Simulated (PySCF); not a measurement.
Isomers of C4H8N2, one GFN2-xTB conformer each. Single-point energies are computed at PBE0/pcSseg-1 (PySCF, gas phase, no added dispersion term), electronic only.

Question: Rank them by PBE0/pcSseg-1 energy, lowest first (kJ/mol).
A. `[CH3:1]/[CH:2]=[N:3]\[N:4]=[CH:5]\[CH3:6]` with C2–N3–N4–C5 -97°
B. `[CH2:1]=[N:2]/[N:3]=[CH:4]\[CH2:5][CH3:6]` with C1–N2–N3–C4 -103°, N3–C4–C5–C6 128°
C. `[H]/[N:1]=[CH:2]\[C@@H:3]1[CH2:4][CH2:5][NH:6]1` with N1–C2–C3–C4 100°, C2–C3–C4–C5 -127°, C3–C4–C5–N6 12°, C4–C5–N6–C3 -12°, C2–C3–N6–C5 130°

Answer: C (0.0), A (16.5), B (46.6).

As drawn, the lowest has a four-membered ring and an N–H bond, which the highest lacks; the highest has an N–N linkage, which the lowest lacks. GFN2-xTB itself gives, in the same order: 30.8, 0.0, 22.2. GFN2-xTB puts C/C=N\N=C\C lowest instead; measured from each level's own lowest isomer, the values differ by up to 30.8 kJ/mol ([H]/N=C\[C@@H]1CCN1: 30.8 against 0.0).

Q: Which frontier levels, dipoles and rotational constants go with these structures?

A: 
| SMILES | HOMO (eV, PBE0/pcSseg-1) | LUMO (eV) | dipole (D) | A, B, C (MHz) |
| --- | --- | --- | --- | --- |
| [H]/N=C\[C@@H]1CCN1 | -6.90 | 0.26 | 3.73 | 7838, 2790, 2431 |
| C/C=N\N=C\C | -6.69 | 0.11 | 2.14 | 9811, 1840, 1645 |
| C=N/N=C\CC | -6.85 | -0.23 | 2.06 | 8658, 1899, 1710 |

Q: As an exercise, what shares would exp(−E/RT) give at 2000 K from these electronic energies alone (no entropy, no degeneracies)?

A: RT = 16.629 kJ/mol: [H]/N=C\[C@@H]1CCN1 69.9 %, C/C=N\N=C\C 25.9 %, C=N/N=C\CC 4.2 %.

Time and hardware: 3 timed runs behind this (PBE0/pcSseg-1 NMR shielding; inputs of 14 atoms) took 7.1 to 26 s of wall time each, on one thread of various AMD EPYC, Arm Neoverse and Intel Xeon processors. The hosts were shared with other jobs.
